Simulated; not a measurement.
Species: cyclopenten-1-ylsilane, C5H10Si, net charge 0, singlet state. 
Geometry from a B3LYP-D3(BJ)/def2-TZVP optimisation:
```xyz
16

Si     2.1575    -0.1208    -0.1063
C      0.3049    -0.0443    -0.0440
C     -0.5126    -0.2634    -1.0787
C     -1.9705    -0.1764    -0.7091
C     -1.9341     0.4806     0.6871
C     -0.5039     0.2264     1.2144
H      2.6031    -0.4284    -1.4858
H      2.6722    -1.1655     0.8152
H      2.7500     1.1720     0.3203
H     -0.1838    -0.5151    -2.0799
H     -2.4106    -1.1803    -0.6776
H     -2.5578     0.3951    -1.4314
H     -2.7046     0.0984     1.3563
H     -2.0943     1.5553     0.5839
H     -0.1178     1.0685     1.7933
H     -0.4642    -0.6468     1.8755
```


Property: enthalpy of formation at 298 K (from the atomisation energy, B3LYP-D3(BJ)/def2-TZVP harmonic zero-point and thermal terms from the program, and the atoms' enthalpies of formation in the G2/97 table, which holds older values for B and Si; no spin-orbit terms, and no core term in the frozen-core levels), in kcal/mol. Cores are frozen in the correlated levels unless marked. UHF or UKS for open shells. No spin-orbit coupling. Non-relativistic. The coupled-cluster limit lacks core correlation, which all-electron functionals hold. Basis-set limits of correlation are two-point, X^-3; Hartree-Fock from the larger set.

```csv
level,program,enthalpy of formation at 298 K (kcal/mol),minus last row
HF/cc-pV(D+d)Z,unnamed code,406.4,389.1
HF/aug-cc-pV(Q+d)Z,unnamed code,387.5,370.2
HF/cc-pV(Q+d)Z,unnamed code,387.6,370.3
SVWN5/def2-TZVPD,unnamed code,-186.5,-203.8
revPBE-D3(BJ)/def2-TZVPD,unnamed code + dftd3,25.4,8.1
revPBE-D4/def2-TZVPD,unnamed code + dftd4,19.7,2.4
B97M-V/def2-TZVPD,unnamed code,15.2,-2.1
PBE0-D3(BJ)/def2-TZVPD,unnamed code + dftd3,4.8,-12.5
r2SCANh/def2-TZVPD,unnamed code,21.7,4.4
MP2/STO-3G,unnamed code,-76.8,-94.1
MP2/6-31G,unnamed code,229.5,212.2
MP2/cc-pV(Q+d)Z,unnamed code,12.8,-4.5
SCS-MP2/aug-cc-pV(D+d)Z,unnamed code,101.4,84.1
SCS-MP2/aug-cc-pV(T+d)Z,unnamed code,32.1,14.8
CCSD/aug-cc-pV(T+d)Z,unnamed code,66.2,48.9
CCSD/cc-pV(Q+d)Z,unnamed code,52.4,35.1
CCSD(T)/STO-3G,unnamed code,-99.9,-117.2
CCSD(T)/6-31G,unnamed code,227.4,210.1
CCSD(T)/aug-cc-pV(D+d)Z,unnamed code,112.8,95.5
CCSD(T) with core electrons (1s frozen past Ne)/cc-pwCVTZ,unnamed code,44.7,27.4
"CCSD(T)/CBS(cc-pV(T+d)Z,cc-pV(Q+d)Z)",unnamed code,17.3,0.0
```
